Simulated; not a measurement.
The same path of C4H3F (8 atoms, charge 0, multiplicity 1) was run 3 times with different band settings. Lost on the way: C4–H8. Made: C3–H8.

Level of theory: RKS PBE0-D4/def2-SVP.

Relaxed end points:

```xyz
8
Properties=species:S:1:pos:R:3
C -0.033 1.972 0.065
C -0.005 0.656 0.017
C 0.024 -0.616 -0.029
C 0.010 -1.933 -0.052
F 0.976 -2.659 -0.604
H -0.866 2.501 0.539
H 0.775 2.570 -0.367
H -0.790 -2.547 0.376
```

```xyz
8
Properties=species:S:1:pos:R:3
C -0.110 1.726 0.095
C -0.164 0.434 -0.019
C -0.190 -0.889 -0.129
C 1.049 -1.602 0.151
F 0.788 -2.884 -0.023
H -0.330 2.215 1.050
H 0.165 2.353 -0.760
H -1.115 -1.409 -0.422
```

Common settings: movable images 9; climbing image yes; optimiser quadratic models (default); start path through a guess of the saddle point; force threshold 0.05 eV/Å; iteration limit 60.

| run | spring | end points |
| --- | --- | --- |
| 1 | 5.0 eV/Å² | relaxed |
| 2 | 5.0 eV/Å² | as typed, not relaxed |
| 3 | 50.0 eV/Å² | relaxed |

Problem. What does each run give, and how far can it be trusted?

Solution. Run 1: converged after 35 iterations, highest image 3.020 eV above the first end. Neighbouring images differ by up to 1.3 eV, so the band resolves the path poorly. A vibrational analysis at the climbing image gives one clearly imaginary mode, 1076i cm⁻¹: a first-order saddle point.
Run 2: not converged after 60 iterations, highest image 4.244 eV above the first end. The band didn't meet its force threshold, so its energies are provisional: the largest band force was still 2.02 eV/Å, and over the last iterations the top stayed at 4.24 eV. The end points aren't both relaxed to the band's threshold either. Inner images lie below an end point, which means an intermediate or an end that isn't the lowest structure nearby.
Run 3: converged after 32 iterations, highest image 3.020 eV above the first end. Neighbouring images differ by up to 1.2 eV, so the band resolves the path poorly. Another band between the same ends (9 images) ends at a top of the same energy, where a vibrational analysis finds 1 clearly imaginary mode.
The orbitals stay closed-shell, which can raise the energy where a bond breaks towards radicals; this wasn't checked here.

Time and hardware: 6 timed runs behind this (1 unconverged or failed) lasted 15 s to 13 min of wall time each (median 3.7 min), on 2 threads of Arm Neoverse V2. Of these: PBE0-D4/def2-SVP relaxation (2 runs, 8 atoms), 15 to 29 s each; PBE0-D4/def2-SVP vibrational analysis, 47 s; PBE0-D4/def2-SVP path search (2 runs, 8 atoms), 6.6 to 7.6 min each. Launch command: `dft run input.yaml --threads 2 --pin off --max-ram 3072MiB --backend cpu --events-out ev --progress --plain --runs-dir out`. This isn't a like-for-like benchmark. The hosts were shared, and the program was a development build.
